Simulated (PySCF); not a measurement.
hydrogen peroxide (H2O2), SMILES OO. Heavy atoms are numbered as in [OH:1][OH:2]. Hydrogens are named by the atom that carries them.

Geometry optimised at B3LYP-D3(BJ)/def2-TZVP. A frequency run showed that this geometry is not a minimum.

Method: CAM-B3LYP/def2-TZVPD (PySCF).

Atomic charges (e), one atom of each kind:

| atom | meta-Löwdin | IAO |
|---|---|---|
| O1 (OH) | -0.36 | -0.39 |
| H on O1 | 0.36 | 0.39 |
